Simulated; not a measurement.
Job for the program: FCI/6-31G on LiCl, a point of a bond scan (R = 3.529 Å).

Input:
```yaml
crystal:
  periodic: [false, false, false]
  atoms:
    - {symbol: Li, position_ang: [-0.00000000, -0.00000000, -1.71432359]}
    - {symbol: Cl, position_ang: [0.00000000, 0.00000000, 1.81516615]}
basis:
  gaussian:
    orbitals: 6-31G
magnetization: {spin_polarized: false}
correlation: {method: fci, electrons: outside_noble_gas}
```

Problem. Give the final energy of this run.

Solution. -466.9795 hartree.
